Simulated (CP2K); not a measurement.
# GFN1-xTB run of CH6AlSi (SMILES [CH3][Al][SiH3])

What is the energy difference between two shapes of CH6AlSi at GFN1-xTB? 

Program for the calculation: CP2K 2026.2.

1 further run of the same task is left out (set aside as unsound or not needed).

## 1. The system as given

CH6AlSi has 9 atoms, charge 0, and is taken as a doublet. As SMILES, `[CH3][Al][SiH3]`. The shape comes from GFN2-xTB, which is rough for such elements, and wasn't checked as a minimum.

Bond lengths: C1–Al2 2.024 Å, Al2–Si3 2.442 Å, C1–H4 1.100 Å, C1–H5 1.101 Å, C1–H6 1.101 Å, Si3–H7 1.498 Å, Si3–H8 1.485 Å, Si3–H9 1.497 Å. Some angles: C1–Al2–Si3 150.3°, Al2–C1–H4 115.2°, Al2–C1–H5 111.2°, Al2–C1–H6 111.6°, Al2–Si3–H7 96.6°, Al2–Si3–H8 147.5°, Al2–Si3–H9 96.6°, H4–C1–H5 106.2°, H4–C1–H6 106.2°, H5–C1–H6 105.8°.

## 2. Energy and forces at GFN1-xTB

molecule.xyz

```xyz
9

C     -0.910290     1.540230    -1.278540
Al     0.259890     0.462400    -0.026600
Si     0.732950    -1.607630     1.179510
H     -1.769260     0.998490    -1.700010
H     -0.334170     1.917220    -2.137580
H     -1.323370     2.430970    -0.781080
H      2.155590    -1.744900     0.732240
H      0.329430    -3.005780     1.473830
H      0.859220    -0.991000     2.538240
```

qs.inp

```
&GLOBAL
   PROJECT_NAME qs
   RUN_TYPE ENERGY_FORCE
   PRINT_LEVEL MEDIUM
&END GLOBAL

&FORCE_EVAL
   METHOD QS
   &DFT
      CHARGE 0
      MULTIPLICITY 2
      UNRESTRICTED_KOHN_SHAM T
      &QS
         METHOD XTB
         EPS_DEFAULT 1.0E-10
         &XTB
            GFN_TYPE TBLITE
            &TBLITE
               METHOD GFN1
            &END TBLITE
            CHECK_ATOMIC_CHARGES F
         &END XTB
      &END QS
      &POISSON
         PERIODIC NONE
         POISSON_SOLVER ANALYTIC
      &END POISSON
      &SCF
         SCF_GUESS ATOMIC
         EPS_SCF 1.0E-06
         MAX_SCF 150
         ADDED_MOS 8
         &DIAGONALIZATION
            ALGORITHM STANDARD
         &END DIAGONALIZATION
         &MIXING
            METHOD DIRECT_P_MIXING
            ALPHA 0.4
         &END MIXING
      &END SCF
      &PRINT
         &MOMENTS
            PERIODIC F
            REFERENCE COM
            MAX_MOMENT 1
         &END MOMENTS
         &MO ON
            ENERGIES T
            OCCUPATION_NUMBERS T
            NDIGITS 6
            &EACH
               QS_SCF 0
            &END EACH
            ADD_LAST NUMERIC
         &END MO
         &HIRSHFELD OFF
         &END HIRSHFELD
      &END PRINT
   &END DFT
   &SUBSYS
      &CELL
         ABC [angstrom] 11.9 13.4 12.7
         PERIODIC NONE
      &END CELL
      &TOPOLOGY
         COORD_FILE_NAME molecule.xyz
         COORD_FILE_FORMAT XYZ
         &CENTER_COORDINATES
         &END CENTER_COORDINATES
      &END TOPOLOGY
   &END SUBSYS
   &PRINT
      &FORCES ON
      &END FORCES
   &END PRINT
&END FORCE_EVAL
```

Started as:

```console
$ OMP_NUM_THREADS=1 cp2k.psmp -i qs.inp -o qs.out
```

What it wrote, cut to the lines that bear on the results:

```text
CP2K| version string:                                       CP2K version 2026.2
[...]
 GLOBAL| Method name                                                        CP2K
[...]
 GLOBAL| Run type                                                   ENERGY_FORCE
[...]
                             - Atoms:                                          9
[...]
                             - Spherical basis functions:                     34
[...]
 Number of electrons:                                                          9
[...]
  *** SCF run converged in    12 steps ***
[...]
  Fermi energy:                                                -0.31240562528998
[...]
 TB_DIPOLE| Moment [Debye]         -0.13416189       1.02555932      -0.54021700
 TB_DIPOLE| Derivative [a.u.]       0.00000000       0.00000000       0.00000000
[...]
 ENERGY| Total FORCE_EVAL ( QS ) energy [hartree]             -8.401557639134595
 FORCES| Atomic forces [hartree/bohr]
 FORCES|   Atom     x               y               z               |f|
 FORCES|      1 -1.15007810E-02  7.28767750E-03 -1.10444685E-02   1.75316426E-02
 FORCES|      2  1.54968358E-02  6.44466073E-03  8.04514320E-03   1.86120902E-02
 FORCES|      3 -1.09909963E-02 -4.91030333E-03 -5.80160208E-03   1.33630709E-02
 FORCES|      4 -2.27680356E-05 -1.06998333E-03  3.88814304E-04   1.13866557E-03
 FORCES|      5 -2.72772753E-04 -5.79075416E-05  1.20669540E-04   3.03841070E-04
 FORCES|      6  2.50913608E-05 -1.98421260E-04 -6.56415186E-05   2.10497938E-04
 FORCES|      7 -2.81967341E-03 -9.88550945E-04  5.12246907E-03   5.93021758E-03
 FORCES|      8  7.17040018E-03 -2.30393992E-03  6.11654334E-03   9.70231315E-03
 FORCES|      9  2.91466409E-03 -4.20323190E-03 -2.88192732E-03   5.87093947E-03
 FORCES| Sum     1.60028241E-16  5.20417043E-18  4.51028104E-17
 FORCES| Total atomic force                                       1.66344175E-16
[...]
```

Run time: 0.24 s. Hardware: 1 thread of Arm Neoverse V2, shared host.

## 3. The distorted shape

molecule.xyz

```xyz
9

C     -0.831796     1.470423    -1.252208
Al     0.233434     0.497366    -0.031221
Si     0.719774    -1.622568     1.182686
H     -1.928508     0.939714    -1.693869
H     -0.407225     1.930555    -2.101537
H     -1.348969     2.416388    -0.771171
H      2.168813    -1.784872     0.761613
H      0.254365    -2.972104     1.555655
H      0.913930    -0.957865     2.538019
```

calc.inp

```
&global
  project calc
  run_type ENERGY_FORCE
  print_level MEDIUM
&end global

&force_eval
  method QS
  &dft
    multiplicity 2
    unrestricted_kohn_sham T
    &qs
      method XTB
      eps_default 1.0E-10
      &xtb
        gfn_type TBLITE
        &tblite
          method GFN1
        &end tblite
        check_atomic_charges F
      &end xtb
    &end qs
    &poisson
      periodic NONE
      poisson_solver ANALYTIC
    &end poisson
    &scf
      scf_guess ATOMIC
      eps_scf 1.0E-06
      max_scf 150
      added_mos 8
      &diagonalization
        algorithm STANDARD
      &end diagonalization
      &mixing
        method DIRECT_P_MIXING
        alpha 0.4
      &end mixing
    &end scf
    &print
      &moments
        periodic F
        reference COM
        max_moment 1
      &end moments
      &mo ON
        energies T
        occupation_numbers T
        ndigits 6
        &each
          qs_scf 0
        &end each
        add_last NUMERIC
      &end mo
      &hirshfeld OFF
      &end hirshfeld
    &end print
  &end dft
  &subsys
    &cell
      abc 12.1 13.4 12.6
      periodic NONE
    &end cell
    &topology
      coord_file_name molecule.xyz
      coord_file_format XYZ
      &center_coordinates
      &end center_coordinates
    &end topology
  &end subsys
  &print
    &forces ON
    &end forces
  &end print
&end force_eval
```

Started as:

```console
$ OMP_NUM_THREADS=1 cp2k.psmp -i calc.inp -o calc.out
```

What it wrote, cut to the lines that bear on the results:

```text
CP2K| version string:                                       CP2K version 2026.2
[...]
 GLOBAL| Method name                                                        CP2K
[...]
 GLOBAL| Run type                                                   ENERGY_FORCE
[...]
                             - Atoms:                                          9
[...]
                             - Spherical basis functions:                     34
[...]
 Number of electrons:                                                          9
[...]
  *** SCF run converged in    12 steps ***
[...]
  Fermi energy:                                                -0.31010666135671
[...]
 TB_DIPOLE| Moment [Debye]         -0.36447629       1.28922059      -0.81779261
 TB_DIPOLE| Derivative [a.u.]       0.00000000       0.00000000       0.00000000
[...]
 ENERGY| Total FORCE_EVAL ( QS ) energy [hartree]             -8.374131383129239
 FORCES| Atomic forces [hartree/bohr]
 FORCES|   Atom     x               y               z               |f|
 FORCES|      1 -1.16893676E-01  2.40251124E-02 -2.01546118E-02   1.21027047E-01
 FORCES|      2  3.54082395E-02 -1.54752007E-02  3.26637623E-02   5.05978915E-02
 FORCES|      3 -4.20927295E-03  6.48066752E-03 -4.03091749E-03   8.71580898E-03
 FORCES|      4  5.50497826E-02  1.85170114E-02  1.84968635E-02   6.09548377E-02
 FORCES|      5  1.42438765E-02  5.54211796E-03 -2.62323560E-02   3.03601645E-02
 FORCES|      6  1.78125206E-02 -2.64666625E-02 -4.29454794E-03   3.21902664E-02
 FORCES|      7 -8.89780586E-03 -1.43021236E-03  5.14143718E-03   1.03754919E-02
 FORCES|      8  7.41558508E-03 -4.74624352E-03  5.57573669E-03   1.04214476E-02
 FORCES|      9  7.07510840E-05 -6.44659031E-03 -7.16536648E-03   9.63877633E-03
 FORCES| Sum    -1.73946686E-16  1.82145965E-16 -1.86482774E-16
 FORCES| Total atomic force                                       3.13385429E-16
[...]
```

Wall time 0.24 s (1 thread of Arm Neoverse V2, shared host).

## 4. Outcome

Level: GFN1-xTB.

| quantity | value |
| --- | --- |
| first shape: total energy | -8.40156 Eh |
| first shape: dipole moment (from atomic charges alone) | 1.17 D |
| first shape: HOMO energy (highest over α and β) | -8.64 eV |
| first shape: LUMO energy (lowest over α and β) | -8.36 eV |
| first shape: largest force on an atom | 0.957 eV/Å |
| distorted shape: total energy | -8.37413 Eh |
| distorted shape: dipole moment (from atomic charges alone) | 1.57 D |
| distorted shape: HOMO energy (highest over α and β) | -8.58 eV |
| distorted shape: LUMO energy (lowest over α and β) | -8.30 eV |
| distorted shape: largest force on an atom | 6.223 eV/Å |
| energy change with the atoms displaced | 0.746 eV |

**Reading.** With the atoms displaced the energy rises by 0.75 eV (17.2 kcal/mol). The first shape isn't relaxed at this level, so the change isn't measured from a minimum. The largest force (first shape) is 0.96 eV/Å: the shape isn't a stationary point for this species at this level. The dipole (first shape) comes from point charges on the atoms alone, without atomic dipoles, so it is partial. The dipole (distorted shape) comes from point charges on the atoms alone, without atomic dipoles, so it is partial.
